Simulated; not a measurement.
**A barrier at the coupled-cluster level**

Start structure (C2H2ClF3, singlet), relaxed at PBE0-D4/def2-TZVP:

F1  (-1.566, -0.395, -0.618)
C2  (-0.403, -0.586, 0.011)
Cl3  (0.483, -1.872, -0.810)
F4  (-0.677, -0.973, 1.267)
C5  (0.391, 0.705, 0.083)
F6  (0.694, 1.147, -1.170)
H7  (1.309, 0.526, 0.646)
H8  (-0.231, 1.448, 0.591)
(Å)

The step: C₂H₂ClF₃ (FCC(F)(F)Cl) → C₂HClF₂ (FC=C(F)Cl) + HF; bonds formed: F1–H8; bonds broken: F1–C2, C5–H8. Basis: def2-TZVPP and def2-QZVPP; cores frozen in the correlated methods. Extrapolation: Hartree–Fock as exp(−7.88 √X), correlation as X^−2.97. Energies below are by CCSD(T) at an estimated basis limit (MP2 extrapolated from triple and quadruple zeta, plus CCSD(T) − MP2 in triple zeta).

(1) What are the electronic barrier and the energy of the step, from the start structure to the end structure? (Judge from chemistry; the value comes from the calculation.)

No T1 diagnostic of these runs exceeds 0.018.

Results:

(1) Computed: Barrier 327.2 kJ/mol; step energy 104.7 kJ/mol (uphill); reverse barrier, their difference, 222.5 kJ/mol. Barrier and step energy count from the start structure, the reverse barrier from the end structure.

The saddle point: One imaginary mode of 1819i cm⁻¹.
| pair | start (Å) | saddle (Å) | end (Å) |
| --- | --- | --- | --- |
| F1–H8 | 2.58 | 1.27 | 0.93 |
| F1–C2 | 1.34 | 1.99 | 3.25 |
| C5–H8 | 1.09 | 1.31 | 2.26 |

Zero-point energy (harmonic, PBE0-D4): ZPE is 114.9 kJ/mol at the start and 95.7 kJ/mol at the saddle, so the barrier goes from 327.2 to 308.0 kJ/mol.

First-order rate constant out of the start structure at 898 K by transition-state theory, with harmonic vibrational free energies alone and no tunnelling: ΔA‡ = 305.2 kJ/mol, so k = (kB T/h) exp(−ΔA‡/kB T) ≈ 10^-4 s⁻¹ (an order of magnitude at best: rotation, the number of equivalent paths and anharmonicity are left out).

For scale, one of the runs: CCSD(T)/def2-TZVPP, 225 basis functions, launched by `dft run in.yaml --threads 4 --pin off --events-out ev --progress --plain --max-ram 9574MiB`. The run took 2.6 min on 4 CPU threads of a Oxide Virtual Turin-like (shared host), with 4.1 GiB of host memory at its peak.
